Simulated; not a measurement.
Method: frozen-core SC-NEVPT2@CASSCF(2e,2o)/cc-pVTZ // B3LYP-D3(BJ)/def2-TZVP.

Input:
```yaml
crystal:
  periodic: [false, false, false]
  atoms:
    - { symbol: C, position_ang: [1.898482, 0.062573, -0.401705] }
    - { symbol: C, position_ang: [0.626376, -0.186267, 0.319623] }
    - { symbol: C, position_ang: [-0.626407, 0.18515, -0.492418] }
    - { symbol: C, position_ang: [-1.898461, -0.061174, 0.229846] }
    - { symbol: H, position_ang: [2.784527, -0.52138, -0.195958] }
    - { symbol: H, position_ang: [1.997605, 0.913644, -1.063155] }
    - { symbol: H, position_ang: [0.602874, 0.389523, 1.258735] }
    - { symbol: H, position_ang: [0.564454, -1.23599, 0.625047] }
    - { symbol: H, position_ang: [-0.604098, -0.391264, -1.431182] }
    - { symbol: H, position_ang: [-0.563786, 1.234485, -0.799557] }
    - { symbol: H, position_ang: [-2.788703, 0.511136, 0.009577] }
    - { symbol: H, position_ang: [-1.99287, -0.900439, 0.906902] }
basis:
  gaussian: { orbitals: cc-pVTZ }
correlation:
  method: sc_nevpt2
  active_space: { window: { electrons: 2, orbitals: 2 } }
magnetization:
  spin_polarized: false
  initial_magnetization: 2
```

Output:

```
Functional definition: HF
1297 factors; integrals over basis functions are off by at most 9.0e-4 eV
mean field evaluation 1: about -4244.0233 eV, gradient 3.0e1 eV
mean field evaluation 2: about -4244.0234 eV, gradient 3.0e1 eV
mean field evaluation 4: about -4247.1451 eV, gradient 3.5e0 eV
mean field evaluation 8: about -4247.1904 eV, gradient 1.9e-1 eV
mean field -4247.19060974 eV, -156.0813760589 hartree, gradient 4.1e-6 eV, S^2 2.000000; 0 other end points of the search recorded, 0 dependent functions left out
reference -4247.19060974 eV, -156.0813760589 hartree; 17, 15 occupied and 215, 217 virtual orbitals, 1297 factors
state -4247.19060974 eV, -156.0813760589 hartree
state -4247.19060974 eV, -156.0813760589 hartree; corrected -4264.89531019 eV, -156.7320117995 hartree
Total energy: -4264.89531019 eV, -156.7320117995 hartree
```
